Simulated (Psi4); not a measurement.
**wB97X-D/cc-pVTZ (sweep point 3) run of BF (SMILES [B]F)**

Aim: the vertical electron affinity of BF at wB97X-D/cc-pVTZ (sweep point 3), from 2 runs. Input form: a Python script.

Program for the calculation: Psi4 1.11.

### 1 Starting point

The species is BF (2 atoms), meant as a singlet with charge 0. As SMILES, `[B]F`. The coordinates come from a PBE0-D4/def2-TZVP relaxation.

Bond lengths: B1–F2 1.263 Å.

### 2 The energy at wB97X-D/cc-pVTZ (sweep point 3)

The input, job.py:

```python
import psi4

psi4.set_memory(1600000000)
psi4.set_num_threads(1)
psi4.set_output_file('bf.out', False)

geom = psi4.geometry("""
B      0.00000000     0.00000000    -0.01766894
F      0.00000000     0.00000000     2.36922523
units bohr
symmetry c1
""")

psi4.set_options({
    'basis': 'cc-pVTZ',
    'puream': True,
    'scf_type': 'pk',
    'dft_radial_points': 99,
    'dft_spherical_points': 590,
})

energy_value = psi4.energy('wb97x-d', molecule=geom)
print(f'wb97x-d energy: {energy_value:.10f} Eh')
```

Launch:

```bash
$ python job.py
```

bf.out:

```text
[...]
  Running in c1 symmetry.
[...]
  Nuclear repulsion =   18.852951490513714
[...]
  Multiplicity = 1
[...]
  Nalpha       = 7
  Nbeta        = 7
[...]
    Number of basis functions: 60
[...]
   @RKS iter   1:  -124.64860815050896   -5.80233e-01   4.93874e-03 ADIIS/DIIS
[...]
   @RKS iter   7:  -124.67291639556595   -2.96356e-08   3.46225e-07 DIIS
[...]
    Orbital Energies [Eh]
    ---------------------
    Doubly Occupied:
       1A    -24.897833     2A     -6.961750     3A     -1.403338
       4A     -0.712974     5A     -0.620424     6A     -0.620424
       7A     -0.366001
[...]
  @RKS Final Energy:  -124.67291639556595
   => Energetics <=
    Nuclear Repulsion Energy =             18.8529514905137141
    One-Electron Energy =                -208.9449030236310989
    Two-Electron Energy =                  75.5553467783822583
    DFT Exchange-Correlation Energy =     -10.1363097220709637
    Empirical Dispersion Energy =          -0.0000019187598547
    VV10 Nonlocal Energy =                  0.0000000000000000
    Total Energy =                       -124.6729163955659487
[...]
 Multipole Moments:
 ------------------------------------------------------------------------------------
     Multipole            Electronic (a.u.)      Nuclear  (a.u.)        Total (a.u.)
 ------------------------------------------------------------------------------------
 L = 1.  Multiply by 2.5417464519 to convert [e a0] to [Debye]
 Dipole X            :          0.0000000            0.0000000            0.0000000
 Dipole Y            :         -0.0000000            0.0000000           -0.0000000
 Dipole Z            :          0.0882603            0.3254674            0.4137278
 Magnitude           :                                                    0.4137278
[...]
```

Standard output:

```text
wb97x-d energy: -124.6729163956 Eh
```

It took 5.4 s on 1 thread of Intel Xeon at 2.70GHz, shared host; peak memory 0.46 GiB.

### 3 The doublet anion at the same level

The input, calc.py:

```python
import psi4

psi4.set_memory('1600 MB')
psi4.set_num_threads(1)
psi4.core.set_output_file('output.dat', False)

mol = psi4.geometry("""
-1 2
B      0.00000000     0.00000000    -0.01766894
F      0.00000000     0.00000000     2.36922523
units au
symmetry c1
""")

psi4.set_options({
    'basis': 'cc-pVTZ',
    'reference': 'uks',
    'puream': True,
    'scf_type': 'pk',
    'dft_radial_points': 99,
    'dft_spherical_points': 590,
    'maxiter': 100,
})

e_tot = psi4.energy("wb97x-d")
print(f'total energy {e_tot:.8f} hartree = {e_tot * 27.211386:.5f} eV')
for k, v in sorted(psi4.core.scalar_variables().items()):
    print(f'{k:45s} {v:18.10f}')
```

Launch:

```bash
$ python calc.py
```

output.dat:

```text
[...]
  Running in c1 symmetry.
[...]
  Nuclear repulsion =   18.852951490513714
[...]
  Multiplicity = 2
[...]
  Nalpha       = 8
  Nbeta        = 7
[...]
    Number of basis functions: 60
[...]
   @UKS iter   1:  -124.52405670456122   -4.55681e-01   7.13513e-03 DIIS/ADIIS
[...]
   @UKS iter   9:  -124.61791637821267   -1.07489e-08   2.42786e-07 DIIS
[...]
   @S^2 Observed:                7.540209143E-01
[...]
    Orbital Energies [Eh]
    ---------------------
    Alpha Occupied:
       1A    -24.595187     2A     -6.629339     3A     -1.112248
       4A     -0.429240     5A     -0.343473     6A     -0.336581
       7A     -0.094395     8A      0.077214
    Alpha Virtual:
       9A      0.284730    10A      0.371132    11A      0.487232
      12A      0.505298    13A      0.509142    14A      0.703080
      15A      0.715402    16A      0.716758    17A      0.827898
      18A      0.831998    19A      0.943347    20A      1.148283
      21A      1.153121    22A      1.193491    23A      1.552291
      24A      1.607716    25A      1.622495    26A      1.858217
[...]
  @UKS Final Energy:  -124.61791637821267
   => Energetics <=
    Nuclear Repulsion Energy =             18.8529514905137141
    One-Electron Energy =                -213.0162694369580549
    Two-Electron Energy =                  79.8023791330507777
    DFT Exchange-Correlation Energy =     -10.2569756460592458
    Empirical Dispersion Energy =          -0.0000019187598547
    VV10 Nonlocal Energy =                  0.0000000000000000
    Total Energy =                       -124.6179163782126693
[...]
 Multipole Moments:
 ------------------------------------------------------------------------------------
     Multipole            Electronic (a.u.)      Nuclear  (a.u.)        Total (a.u.)
 ------------------------------------------------------------------------------------
 L = 1.  Multiply by 2.5417464519 to convert [e a0] to [Debye]
 Dipole X            :          0.0000000            0.0000000            0.0000000
 Dipole Y            :          0.0000000            0.0000000            0.0000000
 Dipole Z            :          1.6519850            0.3254674            1.9774524
 Magnitude           :                                                    1.9774524
[...]
```

On the terminal:

```text
total energy -124.61791638 hartree = -3391.02623 eV
CURRENT ENERGY                                   -124.6179163782
CURRENT REFERENCE ENERGY                         -124.6179163782
DD SOLVATION ENERGY                                 0.0000000000
DFT FUNCTIONAL TOTAL ENERGY                      -124.6179144595
DFT TOTAL ENERGY                                 -124.6179163782
DFT VV10 ENERGY                                     0.0000000000
DFT XC ENERGY                                     -10.2569756461
DISPERSION CORRECTION ENERGY                       -0.0000019188
GRID ELECTRONS ALPHA                                7.9999999718
GRID ELECTRONS BETA                                 6.9999999753
GRID ELECTRONS TOTAL                               14.9999999471
NUCLEAR REPULSION ENERGY                           18.8529514905
ONE-ELECTRON ENERGY                              -213.0162694370
PCM POLARIZATION ENERGY                             0.0000000000
PE ENERGY                                           0.0000000000
SCF ITERATION ENERGY                             -124.6179163782
SCF ITERATIONS                                      9.0000000000
SCF TOTAL ENERGY                                 -124.6179163782
TWO-ELECTRON ENERGY                                79.8023791331
WB97X-D DISPERSION CORRECTION ENERGY               -0.0000019188
XC GRID RADIAL POINTS                              99.0000000000
XC GRID SPHERICAL POINTS                          590.0000000000
XC GRID TOTAL POINTS                           113098.0000000000
```

It took 7.5 s on 1 thread of Intel Xeon at 2.70GHz, shared host; peak memory 0.45 GiB.

### 4 What came out

At wB97X-D/cc-pVTZ (sweep point 3):

| quantity | value |
| --- | --- |
| singlet BF: total energy | -124.67292 Eh |
| singlet BF: dipole moment | 1.05 D |
| singlet BF: HOMO energy | -9.96 eV |
| singlet BF: LUMO energy | 0.92 eV |
| singlet BF: HOMO–LUMO gap | 10.88 eV |
| singlet BF: dispersion energy | -0.01 kJ/mol |
| doublet anion: total energy | -124.61792 Eh |
| doublet anion: HOMO energy (highest over α and β) | 2.10 eV |
| doublet anion: LUMO energy (lowest over α and β) | 7.75 eV |
| doublet anion: dispersion energy | -0.01 kJ/mol |
| doublet anion: ⟨S²⟩ | 0.754 |
| vertical electron affinity (to the doublet anion) | -1.497 eV |

**Reading.** The anion lies 1.50 eV (144 kJ/mol) above the neutral: the electron isn't bound at this level, and such a value depends on the basis. Without diffuse functions anions come out too high. The HOMO (doublet anion) lies at positive energy, 2.10 eV; only total energies tell whether the electron is bound.
